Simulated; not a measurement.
Input file:

```yaml
crystal:
  periodic: [false, false, false]
  atoms:
    - {symbol: B, position_ang: [0.000000, -0.044795, 1.573988]}
    - {symbol: Al, position_ang: [0.000000, -0.044795, -0.505340]}
    - {symbol: H, position_ang: [0.000000, -1.456122, -1.225847]}
    - {symbol: H, position_ang: [0.000000, 3.135712, -2.129044]}
basis:
  gaussian: {orbitals: "6-31G*"}
magnetization: {spin_polarized: false, initial_magnetization: 2}
correlation: {method: bccd, electrons: outside_noble_gas}
scf: {omitted_lower_state_checks: [cluster_reference]}
```

```sh
$ dft run in.yaml --threads 1 --pin off --events-out ev --progress --plain --max-ram 2393MiB
```

Output:

```
these checks for a lower state are left out or cut short: cluster_reference
369 factors; integrals over basis functions are off by at most 1.3e-3 eV
mean field evaluation 1: about -7273.2646 eV, gradient 1.3e1 eV
mean field evaluation 2: about -7273.2758 eV, gradient 1.3e1 eV
mean field evaluation 4: about -7276.5070 eV, gradient 4.6e0 eV
mean field evaluation 8: about -7277.7442 eV, gradient 1.5e0 eV
mean field evaluation 16: about -7277.8129 eV, gradient 1.4e-2 eV
mean field evaluation 32: about -7278.0604 eV, gradient 7.0e-2 eV
mean field evaluation 64: about -7276.4353 eV, gradient 1.4e-6 eV
mean field evaluation 96: about -7278.0536 eV, gradient 6.0e-1 eV
mean field evaluation 128: about -7278.0186 eV, gradient 5.0e-1 eV
mean field evaluation 160: about -7277.9796 eV, gradient 1.9e0 eV
...
cycle  15  -3.81503354 eV  change    1.3e-4 eV  update   1.8e-4
cycle  16  -3.81515267 eV  change   -1.2e-4 eV  update   1.3e-4
cycle  17  -3.81517233 eV  change   -2.0e-5 eV  update   9.7e-5
cycle  18  -3.81513129 eV  change    4.1e-5 eV  update   7.2e-5
cycle  19  -3.81505820 eV  change    7.3e-5 eV  update   4.5e-5
cycle  20  -3.81502653 eV  change    3.2e-5 eV  update   3.0e-5
cycle  21  -3.81503304 eV  change   -6.5e-6 eV  update   1.9e-5
cycle  22  -3.81503383 eV  change   -7.8e-7 eV  update   1.3e-5
cycle  23  -3.81503573 eV  change   -1.9e-6 eV  update   1.0e-5
cycle  24  -3.81503351 eV  change    2.2e-6 eV  update   8.0e-6
Total energy: -7281.87554278 eV, -267.6039903646 hartree
Checks for a lower state left out: cluster_reference
```

Ran on 1 thread of Arm Neoverse V1, shared host: 1.5 s wall, 0.15 GiB peak host memory.
